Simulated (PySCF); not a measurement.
# A workflow on C3HN+ (SMILES [CH+]=[C]C#N)

Aim: a transition-state search (UHF-D3(BJ)/LANL2DZ), then the harmonic vibrations, then a reaction path (UHF-D3(BJ)/LANL2DZ), then the energy (UHF-D3(BJ)/LANL2DZ), then the energy (UX3LYP-D4/6-31+G**), then a single-point energy of C3HN+. Input form: a Python script.

The calculation is run with PySCF 2.14.0.

**1. The system as given**

C3HN+ has 5 atoms, charge +1, and is taken as a doublet. As SMILES, `[CH+]=[C]C#N`. The run starts from this shape.

Bond lengths: C1–C2 1.225 Å, C2–C3 1.354 Å, C3–N4 1.150 Å. Angles: C1–C2–C3 179.6°, C2–C3–N4 178.0°. A long bond or contact: C1–H5 1.285 Å.

**2. A transition-state search at UHF-D3(BJ)/LANL2DZ (density fitting with def2-universal-jkfit) (run 1)**

File job.py:

```python
# [CH+]=[C]C#N
from pyscf import gto, scf
from pyscf.geomopt.geometric_solver import kernel as optimise

molecule = gto.M(
    atom='''
C     -0.469000     1.146180    -0.370260
C     -0.031310     0.059150    -0.012640
C      0.459660    -1.141590     0.375610
N      0.905610    -2.157750     0.678870
H     -1.231496     0.375341     0.318630
''',
    basis='lanl2dz',
    spin=1,
    max_memory=1860,
    charge=1,
    verbose=3,
)

mf = scf.UHF(molecule)
mf = mf.density_fit(auxbasis='def2-universal-jkfit')
mf.disp = 'd3bj'
converged, mol_eq = optimise(mf, maxsteps=60, transition=True, hessian=True)
print('converged:', converged)
print(mol_eq.tostring())

mf.reset(mol_eq)
molecule = mol_eq
mf.kernel()
e_tot = mf.e_tot
print('Final energy', e_tot)
```

Started as:

```bash
OMP_NUM_THREADS=1 python job.py
```

The log of the run:

```text
converged SCF energy = -168.001451570204  <S^2> = 1.0138421  2S+1 = 2.2484147

WARN: DFTD3 does not support analytical Hessian, using finite difference

WARN: Mole.unit (angstrom) is changed to Bohr

[... 47 lines left out ...]
WARN: Mole.unit (angstrom) is changed to Bohr
[... 19 lines left out ...]
Note: Free energy does not include contribution from imaginary mode(s)
[... 7 lines left out ...]
Ground State Electronic Energy    : E0                        =  -168.00145157 au (   -105422.5025 kcal/mol)
[... 37 lines left out ...]
converged SCF energy = -168.013435477862  <S^2> = 1.0908806  2S+1 = 2.3159279
[... 65 lines left out ...]
converged SCF energy = -168.028316882965  <S^2> = 1.3368012  2S+1 = 2.5193659
[... 66 lines left out ...]
converged SCF energy = -168.028389110061  <S^2> = 1.351834  2S+1 = 2.5312716
[... 45 lines left out ...]
converged SCF energy = -168.028388467426  <S^2> = 1.3525812  2S+1 = 2.5318619
[... 56 lines left out ...]
Converged! =D
[... 1 line left out ...]
converged: True
C          -0.44704642        1.20254662       -0.40294705
C          -0.05359658       -0.00044193        0.02292110
C           0.49126412       -1.16009187        0.36647791
N           0.98825956       -2.23994358        0.69056837
H          -1.34544852        0.47931107        0.31319079

converged SCF energy = -168.028390518593  <S^2> = 1.353681  2S+1 = 2.5327305
Final energy -168.0283905185929
```

It took 11 s on 1 thread of Arm Neoverse V2, shared host; peak memory 0.21 GiB.

Step by step:

```csv
step,energy from the first frame kept (eV),largest force (eV/Å)
0,0.0000,9.9902
1,-0.1053,9.0462
2,-0.3261,6.9071
3,-0.5554,4.1489
4,-0.6955,1.5442
5,-0.7310,0.1879
6,-0.7329,0.0481
7,-0.7332,0.0625
8,-0.7330,0.0317
9,-0.7330,0.0344
10,-0.7330,0.0270
11,-0.7330,0.0159
12,-0.7330,0.0067
```

After the run. Bond lengths: C1–C2 1.335 Å, C2–C3 1.327 Å, C3–N4 1.232 Å. Angles: C1–C2–C3 172.4°, C2–C3–N4 179.5°. A long bond or contact: C1–H5 1.358 Å.

**3. Vibrational wavenumbers at UHF-D3(BJ)/LANL2DZ (density fitting with def2-universal-jkfit) (run 2)**

File job.py:

```python
from pyscf import gto, scf, symm
from pyscf.hessian import thermo

mol = gto.M(
    atom='''
C   -0.689441   1.797815  -0.595428
C   -0.295992   0.594826  -0.169560
C    0.248869  -0.564824   0.173997
N    0.745865  -1.644676   0.498087
H   -1.587844   1.074579   0.120710
''',
    basis='lanl2dz',
    verbose=3,
    charge=1,
    max_memory=1860,
    spin=1,
)

mf = scf.UHF(mol)
mf = mf.density_fit(auxbasis='def2-universal-jkfit')
mf.disp = 'd3bj'
mf.kernel()

e_tot = mf.e_tot
print('E(%s) = %.9f' % ('HF', e_tot))
hess = mf.Hessian().kernel()
modes = thermo.harmonic_analysis(mol, hess)
thermo.dump_normal_mode(mol, modes)
symm.geom.TOLERANCE = 1e-3  # for the symmetry number
th = thermo.thermo(mf, modes['freq_au'], 298.15, 101325)
thermo.dump_thermo(mol, th)
```

Started as:

```bash
OMP_NUM_THREADS=1 python job.py
```

The log of the run:

```text
converged SCF energy = -168.028390518753  <S^2> = 1.353682  2S+1 = 2.5327313
E(HF) = -168.028390519

WARN: DFTD3 does not support analytical Hessian, using finite difference

WARN: Mole.unit (angstrom) is changed to Bohr

Mode                                 0                   1                   2
Irrep
Freq [cm^-1]                    -1419.5805            223.3370            264.7660
Reduced mass [au]                   1.2214              8.5278              8.1794
Force const [Dyne/A]               -1.4502              0.2506              0.3378
Char temp [K]                       0.0000            321.3322            380.9394
Normal mode                   x     y     z       x     y     z       x     y     z
       0   C                -0.06 -0.04  0.04   -0.11 -0.01  0.05    0.04  0.05  0.10
       1   C                 0.09 -0.01 -0.03    0.08  0.02 -0.04   -0.04 -0.05 -0.11
       2   C                -0.01  0.00  0.00    0.16  0.04 -0.09   -0.06 -0.07 -0.14
       3   N                 0.00 -0.01  0.00   -0.12 -0.04  0.07    0.05  0.05  0.11
       4   H                -0.30  0.80 -0.27    0.05 -0.18  0.07    0.07  0.09  0.18
Mode                                 3                   4                   5
Irrep
Freq [cm^-1]                      565.8831            566.3048            871.4178
Reduced mass [au]                   9.7630              5.7224             10.6457
Force const [Dyne/A]                1.8420              1.0813              4.7630
Char temp [K]                     814.1797            814.7865           1253.7762
Normal mode                   x     y     z       x     y     z       x     y     z
       0   C                 0.04  0.02  0.05    0.08 -0.03 -0.03    0.06 -0.17  0.06
       1   C                -0.10 -0.09 -0.16   -0.16 -0.03  0.12    0.05 -0.06  0.01
       2   C                 0.08  0.08  0.14    0.12  0.04 -0.10   -0.03  0.05 -0.01
       3   N                -0.02 -0.02 -0.04   -0.02  0.00  0.02   -0.07  0.16 -0.05
       4   H                 0.02  0.10  0.11   -0.20  0.24 -0.06    0.07 -0.11  0.03
Mode                                 6                   7                   8
Irrep
Freq [cm^-1]                     1506.2251           1733.5233           1975.5760
Reduced mass [au]                  11.3414              1.0651             11.2925
Force const [Dyne/A]               15.1600              1.8857             25.9675
Char temp [K]                    2167.1225           2494.1541           2842.4141
Normal mode                   x     y     z       x     y     z       x     y     z
       0   C                -0.04  0.11 -0.04   -0.04 -0.00  0.02   -0.03  0.10 -0.04
       1   C                 0.03 -0.08  0.03   -0.05 -0.00  0.02    0.07 -0.20  0.07
       2   C                 0.08 -0.17  0.05    0.02 -0.02  0.00   -0.06  0.13 -0.04
       3   N                -0.06  0.12 -0.04   -0.00  0.01 -0.00    0.01 -0.03  0.01
       4   H                -0.08  0.04  0.01    0.84  0.19 -0.43    0.07 -0.04 -0.01
temperature 298.1500 [K]
pressure 101325.00 [Pa]
Rotational constants [GHz] 332.46735 4.56402 4.50222
Symmetry number 1
Zero-point energy (ZPE) 0.01756 [Eh]   46098.295 [J/mol]
                           tot       elec      trans        rot        vib
Entropy [J/mol/K]       272.927      5.763    157.794     89.457     19.913
Cv [J/mol/K]             51.768      0.000     12.472     12.472     26.825
Cp [J/mol/K]             60.083      0.000     20.786     12.472     26.825
Internal energy [J/mol]                      3718.434   3718.434  49820.663
Internal energy [Eh]   -168.00658  -168.02839
Enthalpy [J/mol]                             6197.391   3718.434  49820.663
Enthalpy [Eh]          -168.00564
Gibbs free energy [J/mol]                  -40848.910 -22953.076  43883.576
Gibbs free energy [Eh] -168.03663
```

Wall time 5.4 s (1 thread of Arm Neoverse V2, shared host); peak memory 0.2 GiB.

**4. A reaction path at UHF-D3(BJ)/LANL2DZ (density fitting with def2-universal-jkfit, path step 0.1 bohr*amu^0.5) (run 3)**

File calc.py:

```python
import numpy
from pyscf import gto, scf
from pyscf.hessian import thermo

mol = gto.M(
    atom='''
C     -0.447046     1.202547    -0.402947
C     -0.053597    -0.000442     0.022921
C      0.491264    -1.160092     0.366478
N      0.988260    -2.239944     0.690568
H     -1.345449     0.479311     0.313191
''',
    max_memory=1860,
    basis='lanl2dz',
    verbose=3,
    spin=1,
    charge=1,
)

mf = scf.UHF(mol)
mf = mf.density_fit(auxbasis='def2-universal-jkfit')
mf.disp = 'd3bj'
mf.kernel()
modes = thermo.harmonic_analysis(mol, mf.Hessian().kernel())
print('lowest modes (1/cm)', numpy.round(modes['freq_wavenumber'][:3], 1))
w = numpy.sqrt(mol.atom_mass_list(isotope_avg=True))[:, None]
mode = modes['norm_mode'][0] * w
mode /= numpy.linalg.norm(mode)
scanner = mf.nuc_grad_method().as_scanner()
x_ts, e_ts, ds = mol.atom_coords() * w, mf.e_tot, 0.1  # mass-weighted, bohr amu^1/2
path = []
for sign in (1, -1):
    x, e_old = x_ts + sign * ds * mode, e_ts
    for k in range(1, 21):
        e, g = scanner(mol.set_geom_(x / w, unit='bohr', inplace=False))
        if e > e_old:
            break
        path.append((sign * k * ds, e, x / w, g))
        d1 = -g / w / numpy.linalg.norm(g / w)
        g2 = scanner(mol.set_geom_((x + 0.5 * ds * d1) / w, unit='bohr', inplace=False))[1] / w  # midpoint rule
        x, e_old = x - ds * g2 / numpy.linalg.norm(g2), e
path.sort(key=lambda p: p[0])
print('s (bohr amu^1/2)   E - E(TS) (kcal/mol)')
for s, e, x, g in path:
    print('%7.2f %10.3f' % (s, (e - e_ts) * 627.5095))
for s, e, x, g in (path[0], path[-1]):
    print('end at s = %.2f' % s)
    print(mol.set_geom_(x, unit='bohr', inplace=False).tostring())
```

Started as:

```bash
OMP_NUM_THREADS=1 python calc.py
```

The log of the run:

```text
converged SCF energy = -168.028390518753  <S^2> = 1.353682  2S+1 = 2.5327313

WARN: DFTD3 does not support analytical Hessian, using finite difference

WARN: Mole.unit (angstrom) is changed to Bohr

lowest modes (1/cm) [  0. +1419.6j 223.3   +0.j  264.8   +0.j ]

WARN: Mole.unit (angstrom) is changed to bohr

converged SCF energy = -168.028766918841  <S^2> = 1.376775  2S+1 = 2.5509018
--------------- DFUHF_Scanner gradients ---------------
         x                y                z
0 C     0.0051552980     0.0039958203    -0.0040304755
1 C    -0.0074053548     0.0014525370     0.0022867721
2 C     0.0004611724    -0.0002623359    -0.0000541969
3 N    -0.0002621039     0.0009610111    -0.0003620720
4 H     0.0020509883    -0.0061470326     0.0021599723
----------------------------------------------

WARN: Mole.unit (angstrom) is changed to bohr

[... 10 lines left out ...]
WARN: Mole.unit (angstrom) is changed to bohr
[... 97 lines left out ...]
converged SCF energy = -168.041806237214  <S^2> = 1.5566418  2S+1 = 2.6882276
[... 105 lines left out ...]
WARN: Mole.unit (angstrom) is changed to bohr
[... 97 lines left out ...]
converged SCF energy = -168.093673768984  <S^2> = 1.8879393  2S+1 = 2.9243388
[... 105 lines left out ...]
WARN: Mole.unit (angstrom) is changed to bohr
[... 97 lines left out ...]
converged SCF energy = -168.031558911984  <S^2> = 1.2931032  2S+1 = 2.4844341
[... 105 lines left out ...]
WARN: Mole.unit (angstrom) is changed to bohr
[... 97 lines left out ...]
converged SCF energy = -168.051102008655  <S^2> = 1.258281  2S+1 = 2.4562418
[... 105 lines left out ...]
WARN: Mole.unit (angstrom) is changed to bohr
[... 97 lines left out ...]
converged SCF energy = -168.06655325831  <S^2> = 1.4803137  2S+1 = 2.6308278
[... 9 lines left out ...]
WARN: Mole.unit (angstrom) is changed to bohr

converged SCF energy = -168.067271031849  <S^2> = 1.4900609  2S+1 = 2.6382274
--------------- DFUHF_Scanner gradients ---------------
         x                y                z
0 C    -0.0232352805     0.0037931808     0.0075734754
1 C     0.0321405559     0.0075717495    -0.0167223609
2 C    -0.0092278734    -0.0084933649     0.0078772718
3 N    -0.0014135000    -0.0055067934     0.0032520205
4 H     0.0017360980     0.0026352280    -0.0019804069
----------------------------------------------
s (bohr amu^1/2)   E - E(TS) (kcal/mol)
  -2.00    -23.947
  -1.90    -23.006
  -1.80    -22.012
[... 36 lines of this table left out ...]
   2.00    -56.687
end at s = -2.00

WARN: Mole.unit (angstrom) is changed to bohr

C          -0.34941167        1.23953004       -0.46049529
C          -0.20549722       -0.02364415        0.09575776
C           0.53682379       -1.14553024        0.34092804
N           0.98581642       -2.22155137        0.68261727
H          -1.20775440       -0.11399179        0.54594559
end at s = 2.00

WARN: Mole.unit (angstrom) is changed to bohr

C          -0.50241224        1.14789506       -0.35391082
C           0.00724016       -0.01289865        0.00432580
C           0.49679858       -1.15410590        0.36131565
N           0.99142237       -2.25119533        0.69476296
H          -1.52053062        1.36397328       -0.04631360
```

Run time: 36 s. Hardware: 1 thread of Arm Neoverse V2, shared host; peak memory 0.2 GiB.

Steps, from the record of the run:

```csv
step,energy from the first frame kept (eV),largest force (eV/Å)
0,0.0000,1.9797
2,0.0840,2.1902
4,0.1774,2.3552
6,0.2803,2.4377
8,0.3916,2.4030
10,0.5085,2.2614
12,0.6318,2.1280
14,0.7638,1.9415
16,0.8948,1.5528
18,0.9983,0.8720
20,1.0282,0.4055
22,0.9475,1.1549
24,0.7859,1.9323
26,0.5394,2.7552
28,0.2161,3.3800
30,-0.1438,3.5234
32,-0.4954,3.3268
34,-0.8138,2.9942
36,-1.0893,2.6188
38,-1.3203,2.2318
39,-1.4197,2.0395
```

**5. A single-point energy at UHF-D3(BJ)/LANL2DZ (density fitting with def2-universal-jkfit) (run 4)**

File run.py:

```python
from pyscf import gto

system = gto.Mole()
system.atom = '''
C   -0.469000   1.146180  -0.370260
C   -0.031310   0.059150  -0.012640
C    0.459660  -1.141590   0.375610
N    0.905610  -2.157750   0.678870
H   -0.864950   2.094010  -0.671570
'''
system.max_memory = 1860
system.basis = 'lanl2dz'
system.verbose = 3
system.charge = 1
system.spin = 1
system.build()

mf = system.UHF()
mf = mf.density_fit(auxbasis='def2-universal-jkfit')
mf.disp = 'd3bj'
mf.kernel()

e_tot = mf.e_tot
print('Final energy', e_tot)
```

Started as:

```bash
OMP_NUM_THREADS=1 python run.py
```

The log of the run:

```text
SCF not converged.
SCF energy = -168.131762257772 after 50 cycles  <S^2> = 0.92443322  2S+1 = 2.1674254
Final energy -168.13176225777204
```

Run time: 1 s. Hardware: 1 thread of Arm Neoverse V2, shared host; peak memory 0.13 GiB.

The iterations ended before the threshold was met.

**6. A single-point energy at UX3LYP-D4/6-31+G(d,p) (density fitting with def2-universal-jkfit, spherical functions) (run 5)**

File input.py:

```python
from pyscf import gto, dft

mol = gto.M(
    atom=[
    ('C', (-0.447046, 1.202547, -0.402947)),
    ('C', (-0.053597, -0.000442, 0.022921)),
    ('C', (0.491264, -1.160092, 0.366478)),
    ('N', (0.988260, -2.239944, 0.690568)),
    ('H', (-1.345449, 0.479311, 0.313191)),
],
    charge=1,
    max_memory=1860,
    basis='6-31+g**',
    spin=1,
    verbose=3,
)

mf = dft.UKS(mol, xc='x3lyp')
mf = mf.density_fit(auxbasis='def2-universal-jkfit')
mf.max_cycle = 100
mf.disp = 'd4'
mf.kernel()

energy = mf.e_tot
print('E = %.10f Eh' % energy)
```

Started as:

```bash
OMP_NUM_THREADS=1 python input.py
```

The log of the run:

```text
WARN: HOMO -0.292029907750937 >= LUMO -0.292029907750936

converged SCF energy = -168.98990632773  <S^2> = 0.77782778  2S+1 = 2.0276368
E = -168.9899063277 Eh
```

Run time: 9.6 s. Hardware: 1 thread of Arm Neoverse V2, shared host; peak memory 0.33 GiB.

**7. A single-point energy at UX3LYP-D4/6-31+G(d,p) (density fitting with def2-universal-jkfit, spherical functions) (run 6)**

File input.py:

```python
# [CH+]=[C]C#N
from pyscf import gto, dft

mol = gto.M(
    atom=[
    ('C', (-0.469000, 1.146180, -0.370260)),
    ('C', (-0.031310, 0.059150, -0.012640)),
    ('C', (0.459660, -1.141590, 0.375610)),
    ('N', (0.905610, -2.157750, 0.678870)),
    ('H', (-0.864950, 2.094010, -0.671570)),
],
    charge=1,
    basis='6-31+g**',
    max_memory=1860,
    spin=1,
    verbose=3,
)

mf = dft.UKS(mol, xc='x3lyp')
mf = mf.density_fit(auxbasis='def2-universal-jkfit')
mf.max_cycle = 100
mf.disp = 'd4'
mf.kernel()

energy = mf.e_tot
print('Final energy', energy)
```

Started as:

```bash
OMP_NUM_THREADS=1 python input.py
```

The log of the run:

```text
converged SCF energy = -169.089428502144  <S^2> = 0.76679455  2S+1 = 2.0167246
Final energy -169.089428502144
```

Run time: 9 s. Hardware: 1 thread of Arm Neoverse V2, shared host; peak memory 0.33 GiB.

**8. Results**

| quantity | value |
| --- | --- |
| run 1, UHF-D3(BJ)/LANL2DZ: total energy at the end | -168.02839 Eh |
| run 1, UHF-D3(BJ)/LANL2DZ: HOMO energy (highest over α and β) | -20.39 eV |
| run 1, UHF-D3(BJ)/LANL2DZ: LUMO energy (lowest over α and β) | -9.24 eV |
| run 1, UHF-D3(BJ)/LANL2DZ: dispersion energy | -74.26 kJ/mol |
| run 1, UHF-D3(BJ)/LANL2DZ: ⟨S²⟩ | 1.354 |
| run 2, UHF-D3(BJ)/LANL2DZ: lowest harmonic wavenumber | 1420i cm⁻¹ (imaginary) |
| run 2, UHF-D3(BJ)/LANL2DZ: highest harmonic wavenumber | 1976 cm⁻¹ |
| run 3, UHF-D3(BJ)/LANL2DZ: energy at the saddle point | -168.02839 Eh |
| run 5, UX3LYP-D4/6-31+G**: total energy | -168.98991 Eh |
| run 5, UX3LYP-D4/6-31+G**: HOMO energy (highest over α and β) | -16.59 eV |
| run 5, UX3LYP-D4/6-31+G**: LUMO energy (lowest over α and β) | -13.81 eV |
| run 5, UX3LYP-D4/6-31+G**: dispersion energy | -8.04 kJ/mol |
| run 5, UX3LYP-D4/6-31+G**: ⟨S²⟩ | 0.778 |
| run 6, UX3LYP-D4/6-31+G**: total energy | -169.08943 Eh |
| run 6, UX3LYP-D4/6-31+G**: HOMO energy (highest over α and β) | -16.15 eV |
| run 6, UX3LYP-D4/6-31+G**: LUMO energy (lowest over α and β) | -13.92 eV |
| run 6, UX3LYP-D4/6-31+G**: dispersion energy | -8.02 kJ/mol |
| run 6, UX3LYP-D4/6-31+G**: ⟨S²⟩ | 0.767 |
| run 4, UHF-D3(BJ)/LANL2DZ | no result (not converged) |

**Reading.** ⟨S²⟩ (run 1, UHF-D3(BJ)/LANL2DZ) is 1.35 where a pure doublet has 0.75: the reference is spin-contaminated. Mulliken charges (run 1, UHF-D3(BJ)/LANL2DZ) run from +0.09 on C2 to +0.28 on H5. ⟨S²⟩ (run 2, UHF-D3(BJ)/LANL2DZ) is 1.35 where a pure doublet has 0.75: the reference is spin-contaminated. 1 mode is imaginary (lowest 1420i cm⁻¹): a first-order saddle point. Mulliken charges (run 2, UHF-D3(BJ)/LANL2DZ) run from +0.09 on C2 to +0.28 on H5; they depend strongly on the basis. Mulliken charges (run 5, UX3LYP-D4/6-31+G**) run from -0.89 on C3 to +1.69 on C2; in a basis this large or diffuse they mean little. 1 of the 6 runs did not end normally.
